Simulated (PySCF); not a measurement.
# C4H3FS: a tour of settings

Aim: see how C4H3FS (`Fc1ccsc1`) answers to the choice of functional, basis, grid and SCF options, and what happens with inputs that are wrong on purpose.

Computed with PySCF 2.14.0, with density-fitted response routines of our own, on a single molecule, in the gas phase or a continuum. Atoms are numbered from 0 throughout.

### Step 1. The starting structure

9 atoms, charge 0, multiplicity 1; geometry from: GFN2-xTB.

Bonds of the start (Å): F0–C1 1.34, C1–C2 1.41, C2–C3 1.36, C3–S4 1.72, S4–C5 1.72, C5–C1 1.36, C2–H6 1.07, C3–H7 1.07, C5–H8 1.07.

### Step 2. Spin-spin couplings: BLYP/IGLO-II in dichloromethane

What the job is given:

```
{"job": {"kind": "j", "xc": "BLYP", "basis": "IGLO-II", "solvent": "dichloromethane", "scf": {"aux": "def2-universal-jkfit"}}, "charge": 0, "multiplicity": 1}
F     -1.674837    -1.487649     0.375554
C     -0.771735    -0.524268     0.137481
C      0.620387    -0.772001     0.134046
C      1.317309     0.360807    -0.130435
S      0.291761     1.718918    -0.373857
C     -1.111461     0.765670    -0.118277
H      1.052631    -1.737548     0.317857
H      2.379117     0.484362    -0.198078
H     -2.089611     1.197701    -0.169470
```

Level: BLYP/IGLO-II indirect spin-spin coupling, non-relativistic, IEF-PCM dichloromethane.

Launch:

```sh
$ OMP_NUM_THREADS=1 python probes_run.py task.json out
```

One launch serves the whole session: the jobs run in the order shown.

What it wrote:

```text
final grid: 84304 points
cycle   1  E = -652.1504309142  dE =  9.331e-01  |g| = 6.342e-01  |ddm| = 2.867e+00
cycle   2  E = -652.0256800909  dE =  1.248e-01  |g| = 9.953e-01  |ddm| = 1.166e+00
cycle   3  E = -652.2212117211  dE = -1.955e-01  |g| = 1.059e-01  |ddm| = 7.981e-01
cycle   4  E = -652.2230420296  dE = -1.830e-03  |g| = 6.107e-02  |ddm| = 1.517e-01
cycle   5  E = -652.2238314834  dE = -7.895e-04  |g| = 2.298e-02  |ddm| = 6.277e-02
cycle   6  E = -652.2239541453  dE = -1.227e-04  |g| = 6.354e-03  |ddm| = 2.004e-02
cycle   7  E = -652.2239623718  dE = -8.227e-06  |g| = 2.719e-03  |ddm| = 6.226e-03
cycle   8  E = -652.2239641727  dE = -1.801e-06  |g| = 5.925e-04  |ddm| = 2.419e-03
cycle   9  E = -652.2239642500  dE = -7.723e-08  |g| = 2.146e-04  |ddm| = 4.919e-04
cycle  10  E = -652.2239642596  dE = -9.673e-09  |g| = 6.460e-05  |ddm| = 1.913e-04
cycle  11  E = -652.2239642606  dE = -9.197e-10  |g| = 1.560e-05  |ddm| = 5.576e-05
converged SCF energy = -652.2239642606

Indirect spin-spin couplings (Hz)
  i      j    bonds     total        FC       PSO       DSO        SD
  0 F    1 C    1   -372.508  -378.569    -1.277     0.959     6.380
  0 F    2 C    2     19.717    29.758   -11.555    -0.122     1.637
  0 F    3 C    3      8.956    12.137    -1.282    -0.362    -1.536
  0 F    4 S    3    -14.942    -5.689   -10.184    -0.107     1.038
  0 F    5 C    2     12.672    22.304   -15.681    -0.134     6.182
  0 F    6 H    3      0.930     2.972    -1.278    -0.315    -0.450
  0 F    7 H    4      1.902     3.011     0.440    -1.575     0.025
  0 F    8 H    3      3.592     6.422    -1.722    -0.441    -0.668
  1 C    2 C    1     73.330    77.334    -4.926     0.335     0.586
  1 C    3 C    2     13.583    13.731     0.209     0.058    -0.416
  1 C    4 S    2      2.006    -0.172     1.148     0.005     1.025
  1 C    5 C    1     87.743    92.581    -7.079     0.343     1.898
  1 C    6 H    2      0.082     0.844    -0.591    -0.176     0.004
  1 C    7 H    3     13.213    13.255     0.422    -0.452    -0.012
  1 C    8 H    2     -0.263     0.912    -0.815    -0.275    -0.084
  2 C    3 C    1     71.999    77.383    -7.249     0.260     1.605
  2 C    4 S    2     -0.674    -0.421    -0.837    -0.007     0.591
  2 C    5 C    2     15.796    16.372    -0.130     0.013    -0.458
  2 C    6 H    1    168.022   166.342     0.149     1.024     0.507
  2 C    7 H    2      5.673     6.764    -0.647    -0.420    -0.024
  2 C    8 H    3      5.914     6.098     0.390    -0.548    -0.026
  3 C    4 S    1    -22.732   -17.123    -6.182     0.043     0.531
  3 C    5 C    2      2.268     1.967    -1.283     0.015     1.569
  3 C    6 H    2      7.381     8.587    -0.805    -0.372    -0.029
  3 C    7 H    1    187.036   185.718    -0.302     1.006     0.615
  3 C    8 H    3      7.470     7.699     0.270    -0.571     0.073
  4 S    5 C    1    -22.090   -17.378    -5.141     0.045     0.384
  4 S    6 H    3      2.234     2.206     0.091    -0.153     0.089
  4 S    7 H    2     10.987    12.207    -1.070    -0.086    -0.065
  4 S    8 H    2     10.613    11.457    -0.753    -0.086    -0.006
  5 C    6 H    3      6.018     6.155     0.450    -0.530    -0.057
  5 C    7 H    3      3.555     3.782     0.277    -0.568     0.064
  5 C    8 H    1    185.008   183.558    -0.236     1.102     0.584
  6 H    7 H    3      5.375     5.692     0.632    -0.876    -0.072
  6 H    8 H    4      0.979     1.232     1.941    -2.174    -0.020
  7 H    8 H    4      2.558     2.809     1.991    -2.322     0.080
```

It took 38 s on 1 thread of Intel Xeon at 2.50GHz, shared host; peak memory 0.61 GiB.

A choice of the couplings up to four bonds, sorted by the number of bonds; isotopes 13C, 19F, 1H, 33S:

```
 pair  bonds  J (Hz)  Fermi contact (Hz)  dihedral (°)
F0–C1      1  -372.5              -378.6             –
C3–H7      1   187.0               185.7             –
C5–H8      1   185.0               183.6             –
C2–H6      1   168.0               166.3             –
C1–C5      1    87.7                92.6             –
C1–C2      1    73.3                77.3             –
C2–C3      1    72.0                77.4             –
C3–S4      1   -22.7               -17.1             –
S4–C5      1   -22.1               -17.4             –
F0–C2      2    19.7                29.8             –
C2–C5      2    15.8                16.4             –
C1–C3      2    13.6                13.7             –
F0–C5      2    12.7                22.3             –
S4–H7      2    11.0                12.2             –
S4–H8      2    10.6                11.5             –
C3–H6      2     7.4                 8.6             –
C2–H7      2     5.7                 6.8             –
C3–C5      2     2.3                 2.0             –
F0–S4      3   -14.9                -5.7           180
C1–H7      3    13.2                13.3           180
F0–C3      3     9.0                12.1          -180
C3–H8      3     7.5                 7.7           180
C5–H6      3     6.0                 6.2          -180
C2–H8      3     5.9                 6.1          -180
H6–H7      3     5.4                 5.7             0
F0–H8      3     3.6                 6.4             0
C5–H7      3     3.6                 3.8          -180
H7–H8      4     2.6                 2.8             –
F0–H7      4     1.9                 3.0             –
```

Quadrupole couplings from the field gradients of the same density:

```
atom  isotope  eQq/h (MHz)     η
  S4      33S        -28.4  0.65
```

### Step 3. Shielding tensors: mPW1PW91/pcseg-1

Same as in step 2 but for these lines:

```diff
@@ -1,2 +1,2 @@
-{"job": {"kind": "j", "xc": "BLYP", "basis": "IGLO-II", "solvent": "dichloromethane", "scf": {"aux": "def2-universal-jkfit"}}, "charge": 0, "multiplicity": 1}
+{"job": {"kind": "nmr", "xc": "mPW1PW91", "basis": "pcseg-1", "pop": false, "scf": {"diis": false, "max_cycle": 56}}, "charge": 0, "multiplicity": 1}
 F     -1.674837    -1.487649     0.375554
```

Level: GIAO mPW1PW91/pcseg-1 NMR shielding, non-relativistic, gas phase.

What it wrote:

```text
final grid: 84304 points
cycle   1  E = -652.0954161351  dE =  1.147e+00  |g| = 3.924e-01  |ddm| = 3.483e+00
cycle   2  E = -652.0841541054  dE =  1.126e-02  |g| = 4.822e-01  |ddm| = 7.679e-01
cycle   3  E = -652.0525393038  dE =  3.161e-02  |g| = 6.352e-01  |ddm| = 9.044e-01
cycle   4  E = -651.9757672261  dE =  7.677e-02  |g| = 9.220e-01  |ddm| = 1.300e+00
cycle   5  E = -651.8605556070  dE =  1.152e-01  |g| = 1.205e+00  |ddm| = 1.741e+00
cycle   6  E = -651.3987699496  dE =  4.618e-01  |g| = 2.016e+00  |ddm| = 2.891e+00
cycle   7  E = -650.8804013728  dE =  5.184e-01  |g| = 2.488e+00  |ddm| = 3.824e+00
cycle   8  E = -641.9703724464  dE =  8.910e+00  |g| = 5.162e+00  |ddm| = 9.027e+00
cycle   9  E = -594.3443352474  dE =  4.763e+01  |g| = 1.216e+01  |ddm| = 3.691e+01
cycle  10  E = -559.7660515365  dE =  3.458e+01  |g| = 1.004e+01  |ddm| = 3.962e+01
[... 36 cycles left out ...]
cycle  47  E = -319.5287550526  dE =  1.781e+02  |g| = 1.715e+01  |ddm| = 6.627e+01
cycle  48  E = -497.6175887052  dE = -1.781e+02  |g| = 8.184e+00  |ddm| = 6.627e+01
cycle  49  E = -319.5287550526  dE =  1.781e+02  |g| = 1.715e+01  |ddm| = 6.627e+01
cycle  50  E = -497.6175887052  dE = -1.781e+02  |g| = 8.184e+00  |ddm| = 6.627e+01
cycle  51  E = -319.5287550526  dE =  1.781e+02  |g| = 1.715e+01  |ddm| = 6.627e+01
cycle  52  E = -497.6175887052  dE = -1.781e+02  |g| = 8.184e+00  |ddm| = 6.627e+01
cycle  53  E = -319.5287550526  dE =  1.781e+02  |g| = 1.715e+01  |ddm| = 6.627e+01
cycle  54  E = -497.6175887052  dE = -1.781e+02  |g| = 8.184e+00  |ddm| = 6.627e+01
cycle  55  E = -319.5287550526  dE =  1.781e+02  |g| = 1.715e+01  |ddm| = 6.627e+01
cycle  56  E = -497.6175887052  dE = -1.781e+02  |g| = 8.184e+00  |ddm| = 6.627e+01
SCF not converged, last energy = -497.6175887052
```

Wall time 39 s (1 thread of Intel Xeon at 2.50GHz, shared host); peak memory 0.51 GiB.

Diagnosis: The SCF swings between two densities 178.09 Eh apart: plain iteration without DIIS overshoots. Cure: turn DIIS on. Numbers printed on the way are no properties of the molecule.

### Step 4. NMR shieldings: PBE0/pcSseg-1

Same as in step 3 but for these lines:

```diff
@@ -1,2 +1,2 @@
-{"job": {"kind": "nmr", "xc": "mPW1PW91", "basis": "pcseg-1", "pop": false, "scf": {"diis": false, "max_cycle": 56}}, "charge": 0, "multiplicity": 1}
+{"job": {"kind": "nmr", "xc": "PBE0", "basis": "pcSseg-1", "pop": true}, "charge": 0, "multiplicity": 1}
 F     -1.674837    -1.487649     0.375554
```

Level: GIAO PBE0/pcSseg-1 NMR shielding, non-relativistic, gas phase.

What it wrote:

```text
coarse grid: 8920 points
cycle   1  E = -651.6990226413  dE =  1.145e+00  |g| = 4.378e-01  |ddm| = 3.042e+00
cycle   2  E = -651.6846675391  dE =  1.436e-02  |g| = 5.430e-01  |ddm| = 7.608e-01
cycle   3  E = -651.7341896047  dE = -4.952e-02  |g| = 5.100e-02  |ddm| = 4.479e-01
cycle   4  E = -651.7345638566  dE = -3.743e-04  |g| = 2.360e-02  |ddm| = 5.720e-02
cycle   5  E = -651.7346746213  dE = -1.108e-04  |g| = 7.786e-03  |ddm| = 2.584e-02
cycle   6  E = -651.7346876661  dE = -1.304e-05  |g| = 2.700e-03  |ddm| = 8.221e-03
cycle   7  E = -651.7346893948  dE = -1.729e-06  |g| = 8.621e-04  |ddm| = 3.122e-03
final grid: 84304 points
cycle   8  E = -651.7787493531  dE = -1.606e-05  |g| = 8.823e-03  |ddm| = 2.627e-02
cycle   9  E = -651.7787208324  dE =  2.852e-05  |g| = 1.366e-02  |ddm| = 2.137e-02
cycle  10  E = -651.7787684640  dE = -4.763e-05  |g| = 1.187e-03  |ddm| = 1.438e-02
cycle  11  E = -651.7787688056  dE = -3.416e-07  |g| = 3.293e-04  |ddm| = 1.248e-03
cycle  12  E = -651.7787688315  dE = -2.593e-08  |g| = 8.313e-05  |ddm| = 3.387e-04
cycle  13  E = -651.7787688324  dE = -8.507e-10  |g| = 4.048e-05  |ddm| = 8.809e-05
cycle  14  E = -651.7787688328  dE = -3.804e-10  |g| = 7.988e-06  |ddm| = 4.219e-05
converged SCF energy = -651.7787688328

GIAO shielding tensors (ppm)
atom      isotropic    diamagn.    paramagn.     s11        s22        s33       span
  0 F      308.335     472.871    -164.536    195.858    316.345    412.803    216.945
  1 C       18.954     247.880    -228.925    -45.060     40.225     61.698    106.758
  2 C       64.597     254.228    -189.631    -11.007     49.796    155.002    166.010
  3 C       53.733     259.115    -205.382    -38.215     43.809    155.606    193.821
  4 S      322.261    1055.772    -733.511    163.376    357.767    445.639    282.263
  5 C       74.800     261.384    -186.583      4.537     66.688    153.176    148.640
  6 H       24.704      30.464      -5.760     21.696     25.128     27.287      5.591
  7 H       24.629      30.555      -5.926     21.828     24.513     27.548      5.720
  8 H       25.060      30.358      -5.299     21.730     25.731     27.718      5.988
```

It took 28 s on 1 thread of Intel Xeon at 2.50GHz, shared host; peak memory 0.55 GiB.

Shifts follow as δ = σ(reference) − σ, with reference shieldings (ppm) from runs at the same level and on the same kind of geometry: 1H TMS 31.72, 13C TMS 186.9, 19F CFCl3 170.9, 33S CS2 504. The references are single molecules in the gas phase, so shifts against H2O, NH3, PH3, H3PO4 or CFCl3 are not on the usual liquid scales and can be off by tens of ppm.

```
atoms                                         environment  σ (ppm)  δ (ppm)  δ scaled to CDCl3
   C1                    aromatic carbon bearing fluorine     19.0    168.0              162.0
   C3                 aromatic CH next to the ring sulfur     53.7    133.2              123.7
   C2                                         aromatic CH     64.6    122.3              117.5
   C5                 aromatic CH next to the ring sulfur     74.8    112.1              103.1
   H7  hydrogen on an aromatic CH next to the ring sulfur    24.63     7.09               6.79
   H6                          hydrogen on an aromatic CH    24.70     7.01               6.72
   H8  hydrogen on an aromatic CH next to the ring sulfur    25.06     6.66               6.38
   F0                                       aryl fluorine    308.3   -137.4                  –
   S4                                aromatic ring sulfur      322      181                  –
```

The scaled column applies a straight-line fit of computed shieldings to shifts measured in CDCl3, with any fitted terms for Cl, Br or S neighbours, and one for carbons that bear F (root-mean-square error 0.16 ppm for H, 1.9 ppm for C).

Charges from the same density, by scheme (e):

```
atoms  Mulliken    IAO  Hirshfeld  ESP fit
   F0     -0.27  -0.26      -0.09    -0.19
   C1      0.30   0.27       0.06     0.35
   C2     -0.10  -0.22      -0.08    -0.23
   C3     -0.27  -0.31      -0.08    -0.31
   S4      0.26   0.36       0.11     0.10
   C5     -0.32  -0.38      -0.11    -0.41
```

Mayer bond orders: F0–C1 0.96, C1–C2 1.27, C2–C3 1.56, C3–S4 1.19, S4–C5 1.14, C5–C1 1.58.

Ring of atoms C1, C2, C3, S4, C5: NICS(0) -14.5, NICS(1) -11.1, NICS(1)zz -26.0 ppm (means of both faces).

(Continued in part 2 of 2.)
